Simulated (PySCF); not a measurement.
# ethyl isopropyl ether (C₅H₁₂O): a tour of settings, part 2 of 3

PySCF 2.14.0. Atoms count from 0. The steps go on from the part before.

**4. Indirect couplings: wB97X-D/6-31G-J**

The job: settings as JSON, then the geometry in Å.

```
{"job": {"kind": "j", "xc": "wB97X-D", "basis": "6-31G-J", "scf": {"conv": 1e-08}}, "charge": 0, "multiplicity": 1}
C      2.653248    -0.424727     0.485779
C      1.439934     0.309948    -0.063655
O      0.289497    -0.445144     0.237555
C     -0.897028    -0.040118    -0.419287
C     -1.447065     1.282236     0.122753
C     -1.907130    -1.167028    -0.223734
H      3.557541     0.139727     0.274839
H      2.550461    -0.548971     1.560008
H      2.728436    -1.407814     0.029705
H      1.378567     1.311717     0.387666
H      1.530902     0.433834    -1.155411
H     -0.685440     0.079294    -1.497817
H     -0.762181     2.102756    -0.077049
H     -2.398290     1.505147    -0.352658
H     -1.595970     1.204793     1.197028
H     -2.831169    -0.941440    -0.748667
H     -1.498059    -2.098690    -0.604472
H     -2.115015    -1.289204     0.835760
```

With the program's defaults for keys left out, this is: wB97X-D/6-31G-J indirect spin-spin coupling, non-relativistic, gas phase.

The log of the run:

```text
final grid: 131712 points
cycle   1  E = -272.7841695615  dE =  7.124e-01  |g| = 5.984e-01  |ddm| = 3.383e+00
cycle   2  E = -272.7741819922  dE =  9.988e-03  |g| = 6.947e-01  |ddm| = 1.194e+00
cycle   3  E = -272.8592924503  dE = -8.511e-02  |g| = 4.718e-02  |ddm| = 6.287e-01
cycle   4  E = -272.8596937522  dE = -4.013e-04  |g| = 2.461e-02  |ddm| = 5.420e-02
cycle   5  E = -272.8598337482  dE = -1.400e-04  |g| = 1.493e-03  |ddm| = 2.297e-02
cycle   6  E = -272.8598346035  dE = -8.552e-07  |g| = 5.041e-04  |ddm| = 4.073e-03
cycle   7  E = -272.8598346788  dE = -7.536e-08  |g| = 1.435e-04  |ddm| = 9.484e-04
cycle   8  E = -272.8598346861  dE = -7.262e-09  |g| = 1.655e-05  |ddm| = 4.268e-04
converged SCF energy = -272.8598346861

Indirect spin-spin couplings (Hz)
  i      j    bonds     total        FC       PSO       DSO        SD
  0 C    1 C    1     33.881    33.989    -0.309     0.201         -
  0 C    2 O    2    -11.212   -11.237     0.038    -0.014         -
  0 C    3 C    3      4.856     4.949    -0.015    -0.078         -
  0 C    4 C    4     -0.280    -0.262     0.034    -0.052         -
  0 C    5 C    4     -0.288    -0.263     0.025    -0.050         -
  0 C    6 H    1    114.774   112.702     1.354     0.719         -
  0 C    7 H    1    120.997   119.052     1.196     0.749         -
  0 C    8 H    1    120.947   119.001     1.197     0.749         -
  0 C    9 H    2     -2.140    -2.082     0.099    -0.157         -
  0 C   10 H    2     -2.793    -2.731     0.104    -0.165         -
  0 C   11 H    4     -0.433    -0.317     0.107    -0.223         -
  1 C    2 O    1     30.826    31.358    -0.377    -0.156         -
  1 C    3 C    2     -1.688    -1.350    -0.335    -0.003         -
  1 C    4 C    3      0.612     0.612    -0.005     0.006         -
  1 C    5 C    3      4.449     4.532     0.003    -0.086         -
  1 C    6 H    2      0.615     0.541     0.184    -0.110         -
  1 C    7 H    2     -6.394    -6.394     0.102    -0.102         -
  1 C    8 H    2     -6.277    -6.255     0.084    -0.106         -
  1 C    9 H    1    131.370   129.837     0.417     1.117         -
  1 C   10 H    1    128.036   126.472     0.446     1.119         -
  1 C   11 H    3      3.750     3.680    -0.058     0.128         -
  1 C   12 H    4      0.447     0.316    -0.134     0.265         -
  1 C   15 H    4      1.003     1.226     0.129    -0.352         -
  1 C   16 H    4     -0.360    -0.168     0.046    -0.238         -
  1 C   17 H    4     -0.552    -0.336     0.098    -0.314         -
  2 O    3 C    1     30.702    31.145    -0.272    -0.171         -
  2 O    4 C    2     -1.519    -1.696     0.184    -0.007         -
  2 O    5 C    2    -12.443   -12.498     0.075    -0.020         -
  2 O    6 H    3    -12.793   -12.938    -0.085     0.230         -
  2 O    7 H    3     -2.145    -1.904    -0.180    -0.062         -
  2 O    8 H    3     -1.699    -1.544    -0.101    -0.054         -
  2 O    9 H    2     -3.532    -3.086    -0.496     0.050         -
  2 O   10 H    2     -2.389    -1.916    -0.522     0.049         -
  2 O   11 H    2     -2.245    -1.855    -0.411     0.021         -
  2 O   12 H    3     -0.385    -0.359    -0.033     0.007         -
  2 O   13 H    3     -3.960    -4.234     0.041     0.234         -
  2 O   14 H    3     -0.998    -0.930    -0.019    -0.049         -
  2 O   15 H    3    -12.747   -12.906    -0.072     0.230         -
  2 O   16 H    3     -2.096    -1.943    -0.075    -0.078         -
  2 O   17 H    3     -2.012    -1.788    -0.157    -0.067         -
  3 C    4 C    1     31.443    31.632    -0.428     0.239         -
  3 C    5 C    1     35.521    35.730    -0.445     0.237         -
  3 C    6 H    4      0.657     0.863     0.110    -0.315         -
  3 C    7 H    4     -0.598    -0.393     0.076    -0.281         -
  3 C    8 H    4     -0.528    -0.344     0.031    -0.215         -
  3 C    9 H    3      0.133     0.242    -0.083    -0.025         -
  3 C   10 H    3      3.883     3.829    -0.103     0.157         -
  3 C   11 H    1    130.529   128.910     0.302     1.318         -
  3 C   12 H    2     -4.687    -4.639    -0.031    -0.017         -
  3 C   13 H    2     -0.727    -0.872     0.150    -0.005         -
  3 C   14 H    2     -5.894    -5.943     0.048     0.001         -
  3 C   15 H    2      0.092    -0.017     0.132    -0.023         -
  3 C   16 H    2     -5.687    -5.702     0.040    -0.024         -
  3 C   17 H    2     -6.348    -6.395     0.057    -0.010         -
  4 C    5 C    2      1.796     1.936    -0.143     0.003         -
  4 C   10 H    4      0.432     0.443     0.060    -0.071         -
  4 C   11 H    2      0.879     0.905     0.050    -0.076         -
  4 C   12 H    1    115.842   113.713     1.302     0.826         -
  4 C   13 H    1    116.747   114.662     1.287     0.798         -
  4 C   14 H    1    120.094   118.083     1.181     0.830         -
  4 C   15 H    3      1.313     1.275     0.029     0.009         -
  4 C   16 H    3      9.170     9.442     0.181    -0.453         -
  4 C   17 H    3      3.697     3.672     0.002     0.022         -
  5 C    9 H    4     -0.354    -0.167     0.134    -0.321         -
  5 C   10 H    4     -0.435    -0.315     0.111    -0.231         -
  5 C   11 H    2     -1.961    -1.911     0.045    -0.095         -
  5 C   12 H    3      9.401     9.668     0.178    -0.445         -
  5 C   13 H    3      1.895     1.836     0.025     0.034         -
  5 C   14 H    3      2.936     2.928     0.009    -0.000         -
  5 C   15 H    1    115.179   113.087     1.302     0.790         -
  5 C   16 H    1    119.740   117.766     1.177     0.797         -
  5 C   17 H    1    120.460   118.494     1.144     0.822         -
  6 H    7 H    2    -14.569   -13.117     1.137    -2.590         -
  6 H    8 H    2    -14.376   -12.914     1.132    -2.593         -
  6 H    9 H    3      1.993     2.213     0.079    -0.299         -
  6 H   10 H    3      1.962     2.234     0.096    -0.368         -
  6 H   11 H    5     -0.689    -0.175     0.342    -0.856         -
  6 H   13 H    6     -0.302     0.250     0.409    -0.961         -
  6 H   14 H    6     -0.405     0.039     0.301    -0.745         -
  6 H   15 H    6     -0.268     0.308     0.416    -0.992         -
  6 H   16 H    6     -0.459     0.028     0.304    -0.790         -
  6 H   17 H    6     -0.505     0.050     0.360    -0.914         -
  7 H    8 H    2    -14.201   -12.848     1.065    -2.418         -
  7 H    9 H    3      4.461     4.708     0.092    -0.339         -
  7 H   10 H    3     11.668    13.420     1.008    -2.761         -
  7 H   11 H    5     -0.744     0.071     0.484    -1.299         -
  7 H   12 H    6     -0.254     0.004     0.161    -0.418         -
  7 H   13 H    6     -0.554     0.017     0.393    -0.964         -
  7 H   15 H    6     -0.503     0.057     0.369    -0.929         -
  7 H   16 H    6     -0.295    -0.001     0.114    -0.407         -
  8 H    9 H    3     11.355    13.099     1.015    -2.758         -
  8 H   10 H    3      4.657     4.906     0.083    -0.332         -
  8 H   11 H    5     -0.280     0.015     0.097    -0.392         -
  8 H   12 H    6     -0.427     0.097     0.375    -0.899         -
  8 H   13 H    6     -0.436     0.170     0.432    -1.039         -
  8 H   14 H    6     -0.548    -0.009     0.339    -0.877         -
  8 H   15 H    6     -0.455     0.020     0.308    -0.783         -
  8 H   17 H    6     -0.306    -0.002     0.131    -0.435         -
  9 H   10 H    2     -9.184    -8.338     0.766    -1.612         -
  9 H   12 H    5      1.172    -0.248    -1.125     2.545         -
  9 H   13 H    5     -0.703    -0.144     0.368    -0.927         -
  9 H   14 H    5      0.231    -0.010    -0.305     0.546         -
  9 H   15 H    5     -0.842    -0.130     0.503    -1.214         -
  9 H   16 H    5     -0.812     0.056     0.511    -1.379         -
  9 H   17 H    5     -0.601    -0.009     0.308    -0.900         -
 10 H   11 H    4      1.216    -0.021    -1.059     2.296         -
 10 H   12 H    5      0.331     0.002    -0.308     0.637         -
 10 H   13 H    5     -0.564    -0.051     0.354    -0.868         -
 10 H   14 H    5     -0.748    -0.000     0.480    -1.228         -
 10 H   15 H    5     -0.722    -0.185     0.377    -0.913         -
 10 H   16 H    5     -0.309     0.010     0.108    -0.427         -
 10 H   17 H    5     -0.754     0.090     0.515    -1.359         -
 11 H   12 H    3      4.322     4.392    -0.059    -0.011         -
 11 H   13 H    3      1.386     1.553     0.074    -0.241         -
 11 H   14 H    3      9.940    11.567     1.019    -2.646         -
 11 H   15 H    3      2.280     2.418     0.035    -0.172         -
 11 H   16 H    3      3.791     3.935     0.034    -0.177         -
 11 H   17 H    3     10.327    11.994     1.015    -2.682         -
 12 H   13 H    2    -14.704   -13.435     1.031    -2.300         -
 12 H   14 H    2    -13.502   -12.265     0.975    -2.212         -
 12 H   15 H    4     -0.684     0.180     0.591    -1.454         -
 12 H   16 H    4      1.788     2.827     0.779    -1.818         -
 12 H   17 H    4     -1.165    -0.228     0.634    -1.571         -
 13 H   14 H    2    -14.701   -13.380     1.015    -2.336         -
 13 H   15 H    4      1.151     0.449    -0.641     1.343         -
 13 H   16 H    4     -0.337     0.564     0.635    -1.536         -
 13 H   17 H    4     -0.549    -0.245     0.126    -0.431         -
 14 H   15 H    4     -0.604    -0.195     0.220    -0.628         -
 14 H   16 H    4     -1.203    -0.288     0.647    -1.562         -
 14 H   17 H    4      0.479    -0.234    -0.611     1.324         -
 15 H   16 H    2    -14.149   -12.793     1.086    -2.441         -
 15 H   17 H    2    -14.145   -12.802     1.051    -2.394         -
 16 H   17 H    2    -14.310   -13.061     1.021    -2.269         -
```

Wall time 47 s (1 thread of Intel Xeon at 2.50GHz, shared host); peak memory 0.77 GiB.

This run: J(C3,H11) 130.5 Hz, J(C1,H9) 129.7 Hz, J(C0,H6) 118.9 Hz (means over like pairs).

**5. Indirect couplings: LDA/cc-pCVDZ**

Same as in step 4 but for these lines:

```diff
@@ -1,2 +1,2 @@
-{"job": {"kind": "j", "xc": "wB97X-D", "basis": "6-31G-J", "scf": {"conv": 1e-08}}, "charge": 0, "multiplicity": 1}
+{"job": {"kind": "j", "xc": "LDA", "basis": "cc-pCVDZ", "grid": 0, "scf": {"max_cycle": 91}}, "charge": 0, "multiplicity": 1}
 C      2.653248    -0.424727     0.485779
```

With the program's defaults for keys left out, this is: LDA/cc-pCVDZ.

The log of the run:

```text
KeyError: 'Element h (Z=1) not found in basis cc-pCVDZ version 0'
```

Run time: 0.06 s. Hardware: 1 thread of Intel Xeon at 2.50GHz, shared host.

Diagnosis: The basis cc-pCVDZ has no functions for an element of the molecule, so the input was refused before any integral. The remedy is to choose a basis that covers all elements.

(Part 2 of 3 ends here.)
